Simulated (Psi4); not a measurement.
# CAM-B3LYP/def2-SVPD run of C2H5S− (SMILES CC[S-]), part 2 of 2

Psi4 1.11.

### Step 3. The distorted shape at the same level

c2h5s.py

```python
import psi4

psi4.set_memory(1600000000)
psi4.set_num_threads(1)
psi4.core.set_output_file('psi4.out', False)

molecule = psi4.geometry("""
-1 1
C     -0.64652255    -0.01641227    -1.77369694
C      0.77303971    -2.29443932    -0.72595719
S      3.83906366    -1.45156478     0.51941012
H     -2.50255486    -0.55402046    -2.52165054
H      0.45216422     0.85478927    -3.28181177
H     -1.11813205     2.50439734     0.90262768
H      1.02116075    -3.70872925    -2.23140751
H     -0.35102608    -3.17637450     0.78633394
units bohr
symmetry c1
""")

options = {'basis': 'def2-SVPD', 'puream': True, 'e_convergence': 1e-09, 'd_convergence': 1e-08, 'scf_type': 'pk', 'dft_radial_points': 99, 'dft_spherical_points': 590}
psi4.set_options(options)

result, w = psi4.energy('cam-b3lyp', return_wfn=True)
psi4.oeprop(w, 'QUADRUPOLE', 'LOWDIN_CHARGES', 'MULLIKEN_CHARGES', title='CAM-B3LYP')
print(f'cam-b3lyp energy: {result:.10f} Eh')
```

Run with:

```bash
$ python c2h5s.py
```

psi4.out:

```text
=> Loading Basis Set <=

    Name: DEF2-SVPD
    Role: ORBITAL
    Keyword: BASIS

         ---------------------------------------------------------
                                   SCF
                              RKS Reference
                        1 Threads,   1525 MiB Core
         ---------------------------------------------------------

  ==> Geometry <==

    Molecular point group: c1
    Full point group: C1

    Geometry (in Bohr), charge = -1, multiplicity = 1:

       Center              X                  Y                   Z               Mass
    ------------   -----------------  -----------------  -----------------  -----------------
         C           -2.641944568022     1.266165674436    -1.449415520209    12.000000000000
         C           -1.222382308022    -1.011861375564    -0.401675770209    12.000000000000
         S            1.843641641978    -0.168986835564     0.843691539791    31.972071174400
         H           -4.497976878022     0.728557484436    -2.197369120209     1.007825032230
         H           -1.543257798022     2.137367214436    -2.957530350209     1.007825032230
         H           -3.113554068022     3.786975284436     1.226909099791     1.007825032230
         H           -0.974261268022    -2.426151305564    -1.907126090209     1.007825032230
         H           -2.346448098022    -1.893796555564     1.110615359791     1.007825032230

  Running in c1 symmetry.

  Rotational constants: A =      0.89277  B =      0.18233  C =      0.16519 [cm^-1]
  Rotational constants: A =  26764.64830  B =   5466.03299  C =   4952.23557 [MHz]
  Nuclear repulsion =   95.931860678637506

  Charge       = -1
  Multiplicity = 1
  Electrons    = 34
  Nalpha       = 17
  Nbeta        = 17

  ==> Algorithm <==

  SCF Algorithm Type is PK.
  DIIS enabled.
  MOM disabled.
  Fractional occupation disabled.
  Guess Type is SAD.
  Energy threshold   = 1.00e-09
  Density threshold  = 1.00e-08
  Integral threshold = 1.00e-12

  ==> Primary Basis <==

  Basis Set: DEF2-SVPD
    Blend: DEF2-SVPD
    Number of shells: 47
    Number of basis functions: 107
    Number of Cartesian functions: 113
    Spherical Harmonics?: true
    Max angular momentum: 2

  ==> DFT Potential <==

   => LibXC <=

    Version 7.1.2

   => Composite Functional: CAM-B3LYP <=

    CAM-B3LYP Hyb-GGA Exchange-Correlation Functional

    Deriv               =              1
    GGA                 =           TRUE
    Meta                =          FALSE

    Exchange Hybrid     =           TRUE
    MP2 Hybrid          =          FALSE

   => Exchange Functionals <=

    0.3500         Becke 88 [omega = 0.3300]
    0.4600   Short-range recipe for B88 functional - erf [omega = 0.3300]

   => Exact (HF) Exchange <=

    0.4600            HF,LR [omega = 0.3300]
    0.1900               HF

   => Correlation Functionals <=

    0.1900   Vosko, Wilk & Nusair (VWN5)
    0.8100   Lee, Yang & Parr

   => LibXC Density Thresholds  <==

    XC_HYB_GGA_XC_CAM_B3LYP:  1.00E-14

   => Molecular Quadrature <=

    Radial Scheme          =       TREUTLER
    Pruning Scheme         =           NONE
    Nuclear Scheme         =       TREUTLER

    Blocking Scheme        =         OCTREE
    BS radius alpha        =              1
    Pruning alpha          =              1
    Radial Points          =             99
    Spherical Points       =            590
    Total Points           =         447234
    Total Blocks           =           3161
    Max Points             =            256
    Max Functions          =            106
    Weights Tolerance      =       1.00E-15

  ==> Integral Setup <==

  Using in-core PK algorithm.
   Calculation information:
      Number of atoms:                   8
      Number of AO shells:              47
      Number of primitives:             79
      Number of atomic orbitals:       113
      Number of basis functions:       107

      Integral cutoff                 1.00e-12
      Number of threads:                 1

  Performing in-core PK
  Using 50086593 doubles for integral storage.
  We computed 625691 shell quartets total.
  Whereas there are 636756 unique shell quartets.

  Computing range-separated integrals for PK
  We computed 625691 wK shell quartets total.
  Whereas there are 636756 wK unique shell quartets.

  ==> DiskJK: Disk-Based J/K Matrices <==

    J tasked:                  Yes
    K tasked:                  Yes
    wK tasked:                 Yes
    Omega:               3.300E-01
    Memory [MiB]:             1000
    Schwarz Cutoff:          1E-12

  Cached 11.1% of DFT collocation blocks in 0.136 [GiB].

  Minimum eigenvalue in the overlap matrix is 3.6134074592E-04.
  Reciprocal condition number of the overlap matrix is 3.8773689031E-05.
    Using symmetric orthogonalization.

  ==> Pre-Iterations <==

  SCF Guess: Superposition of Atomic Densities via on-the-fly atomic UHF (no occupation information).

   -------------------------
    Irrep   Nso     Nmo
   -------------------------
     A        107     107
   -------------------------
    Total     107     107
   -------------------------

  ==> Iterations <==

                        Total Energy        Delta E     RMS |[F,P]|

   @RKS iter SAD:  -476.36521331883006   -4.76365e+02   0.00000e+00
   @RKS iter   1:  -476.73637521658395   -3.71162e-01   6.69769e-03 DIIS/ADIIS
   @RKS iter   2:  -476.55480583461593    1.81569e-01   8.40981e-03 DIIS/ADIIS
   @RKS iter   3:  -477.10192911672948   -5.47123e-01   4.55195e-04 DIIS/ADIIS
   @RKS iter   4:  -477.10308053872825   -1.15142e-03   3.23798e-04 DIIS/ADIIS
   @RKS iter   5:  -477.10376774623921   -6.87208e-04   8.19706e-05 DIIS
   @RKS iter   6:  -477.10381795563649   -5.02094e-05   1.78203e-05 DIIS
   @RKS iter   7:  -477.10382152655484   -3.57092e-06   2.82759e-06 DIIS
   @RKS iter   8:  -477.10382168682543   -1.60271e-07   1.05989e-06 DIIS
   @RKS iter   9:  -477.10382170692992   -2.01045e-08   5.49494e-07 DIIS
   @RKS iter  10:  -477.10382171218964   -5.25972e-09   1.85681e-07 DIIS
   @RKS iter  11:  -477.10382171355468   -1.36504e-09   7.93563e-08 DIIS
   @RKS iter  12:  -477.10382171393326   -3.78577e-10   2.27097e-08 DIIS
   @RKS iter  13:  -477.10382171397367   -4.04157e-11   6.39213e-09 DIIS
  Energy and wave function converged.

  ==> Post-Iterations <==

   Electrons on quadrature grid:
      Ntotal   =   34.0000006157 ; deviation = 6.157e-07

    Orbital Energies [Eh]
    ---------------------

    Doubly Occupied:

       1A    -88.643177     2A    -10.149903     3A    -10.104970
       4A     -7.734758     5A     -5.706320     6A     -5.697817
       7A     -5.697754     8A     -0.678602     9A     -0.546853
      10A     -0.446677    11A     -0.346096    12A     -0.322089
      13A     -0.276417    14A     -0.189129    15A     -0.167815
      16A     -0.048715    17A     -0.047435

    Virtual:

      18A      0.135598    19A      0.197556    20A      0.216094
      21A      0.229312    22A      0.237383    23A      0.261035
      24A      0.264036    25A      0.302820    26A      0.307255
      27A      0.313256    28A      0.333269    29A      0.349443
      30A      0.371675    31A      0.382520    32A      0.394241
      33A      0.408643    34A      0.423912    35A      0.432281
      36A      0.442793    37A      0.465811    38A      0.488893
      39A      0.503157    40A      0.508375    41A      0.525237
      42A      0.530471    43A      0.545306    44A      0.547594
      45A      0.557857    46A      0.571989    47A      0.577745
      48A      0.585380    49A      0.605246    50A      0.616947
      51A      0.637314    52A      0.649928    53A      0.656766
      54A      0.670252    55A      0.675641    56A      0.700912
      57A      0.724252    58A      0.730283    59A      0.734472
      60A      0.746112    61A      0.950641    62A      1.006682
      63A      1.035606    64A      1.049491    65A      1.080852
      66A      1.109251    67A      1.133549    68A      1.148462
      69A      1.173651    70A      1.181116    71A      1.200819
      72A      1.208595    73A      1.239087    74A      1.254225
      75A      1.305896    76A      1.338696    77A      1.379103
      78A      1.392397    79A      1.412702    80A      1.500553
      81A      1.558670    82A      1.643956    83A      1.745649
      84A      1.825612    85A      1.885604    86A      1.886687
      87A      1.950182    88A      1.973572    89A      1.986791
      90A      2.072279    91A      2.100918    92A      2.139544
      93A      2.216503    94A      2.222373    95A      2.250058
      96A      2.320040    97A      2.371825    98A      2.393738
      99A      2.566027   100A      2.678130   101A      2.713476
     102A      2.819992   103A      2.877600   104A      3.109840
     105A      3.224123   106A      3.276849   107A      3.349856

    Final Occupation by Irrep:
              A
    DOCC [    17 ]
    NA   [    17 ]
    NB   [    17 ]

  @RKS Final Energy:  -477.10382171397367

   => Energetics <=

    Nuclear Repulsion Energy =             95.9318606786375057
    One-Electron Energy =                -852.7566651882434599
    Two-Electron Energy =                 308.3724606693334067
    DFT Exchange-Correlation Energy =     -28.6514778737011042
    Empirical Dispersion Energy =           0.0000000000000000
    VV10 Nonlocal Energy =                  0.0000000000000000
    Total Energy =                       -477.1038217139736730

Computation Completed

Properties will be evaluated at   0.000000,   0.000000,   0.000000 [a0]

Properties computed using the SCF density matrix

 Multipole Moments:

 ------------------------------------------------------------------------------------
     Multipole            Electronic (a.u.)      Nuclear  (a.u.)        Total (a.u.)
 ------------------------------------------------------------------------------------

 L = 1.  Multiply by 2.5417464519 to convert [e a0] to [Debye]
 Dipole X            :          4.7974090           -6.1631931           -1.3657841
 Dipole Y            :         -1.6231620            1.1549885           -0.4681735
 Dipole Z            :          1.3011569           -2.3319842           -1.0308273
 Magnitude           :                                                    1.7740230

 ------------------------------------------------------------------------------------

	total time  =         41 seconds =       0.68 minutes

Properties will be evaluated at   0.000000,   0.000000,   0.000000 [a0]

Properties computed using the CAM-B3LYP density matrix

 Multipole Moments:

 ------------------------------------------------------------------------------------
     Multipole            Electronic (a.u.)      Nuclear  (a.u.)        Total (a.u.)
 ------------------------------------------------------------------------------------

 L = 1.  Multiply by 2.5417464519 to convert [e a0] to [Debye]
 Dipole X            :          4.7974090           -6.1631931           -1.3657841
 Dipole Y            :         -1.6231620            1.1549885           -0.4681735
 Dipole Z            :          1.3011569           -2.3319842           -1.0308273
 Magnitude           :                                                    1.7740230

 L = 2.  Multiply by 1.3450342976 to convert [e a0^2] to [Debye ang]
 Quadrupole XX       :       -175.2499061          143.9914330          -31.2584731
 Quadrupole XY       :         32.4027616          -29.1934622            3.2092994
 Quadrupole XZ       :        -61.5042554           60.6890358           -0.8152196
 Quadrupole YY       :        -73.6904247           45.1321305          -28.5582942
 Quadrupole YZ       :         11.7107097          -11.6059909            0.1047188
 Quadrupole ZZ       :        -71.3733505           44.9132584          -26.4600920
 Traceless XX        :        -68.4786790           65.9791590           -2.4995200
 Traceless YY        :         33.0808024          -32.8801434            0.2006589
 Traceless ZZ        :         35.3978766          -33.0990155            2.2988611

 ------------------------------------------------------------------------------------
  Mulliken Charges: (a.u.)
   Center  Symbol    Alpha    Beta     Spin     Total
       1     C     2.86777  2.86777  0.00000  0.26447
       2     C     3.04647  3.04647  0.00000 -0.09294
       3     S     8.41629  8.41629  0.00000 -0.83258
       4     H     0.59863  0.59863  0.00000 -0.19726
       5     H     0.59044  0.59044  0.00000 -0.18089
       6     H     0.44045  0.44045  0.00000  0.11910
       7     H     0.51623  0.51623  0.00000 -0.03246
       8     H     0.52372  0.52372  0.00000 -0.04744

   Total alpha = 17.00000, Total beta = 17.00000, Total charge = -1.00000

  Lowdin Charges: (a.u.)
   Center  Symbol    Alpha    Beta     Spin     Total
       1     C     3.00959  3.00959  0.00000 -0.01918
       2     C     3.31343  3.31343  0.00000 -0.62686
       3     S     8.09253  8.09253  0.00000 -0.18506
       4     H     0.54431  0.54431  0.00000 -0.08861
       5     H     0.54001  0.54001  0.00000 -0.08002
       6     H     0.44731  0.44731  0.00000  0.10538
       7     H     0.52362  0.52362  0.00000 -0.04724
       8     H     0.52920  0.52920  0.00000 -0.05840

  Total alpha = 17.00000, Total beta = 17.00000, Total charge = -1.00000
```

Standard output:

```text
cam-b3lyp energy: -477.1038217140 Eh
```

Wall time 43 s (1 thread of Intel Xeon Platinum 8259CL at 2.50GHz (Skylake/Cascade Lake), shared host); peak memory 0.75 GiB.

### Step 4. Results

The summary covers parts 1 to 2.

At CAM-B3LYP/def2-SVPD:

```
                                                              quantity          value
                                             first shape: total energy  -477.22678 Eh
                                              first shape: HOMO energy       -1.11 eV
                                              first shape: LUMO energy        5.24 eV
    first shape: HOMO–LUMO gap (to an unbound level, set by the basis)        6.34 eV
                                         distorted shape: total energy  -477.10382 Eh
                                          distorted shape: HOMO energy       -1.29 eV
                                          distorted shape: LUMO energy        3.69 eV
distorted shape: HOMO–LUMO gap (to an unbound level, set by the basis)        4.98 eV
     energy change with the C1–H6 bond stretched from 1.090 to 1.962 Å       3.346 eV
```

With the C1–H6 bond stretched from 1.090 to 1.962 Å the energy rises by 3.35 eV (77 kcal/mol). The first shape isn't relaxed at this level, so the change isn't measured from a minimum. Mulliken charges (first shape) run from -0.85 on S3 to +0.54 on C1; in a basis this large or diffuse they mean little.
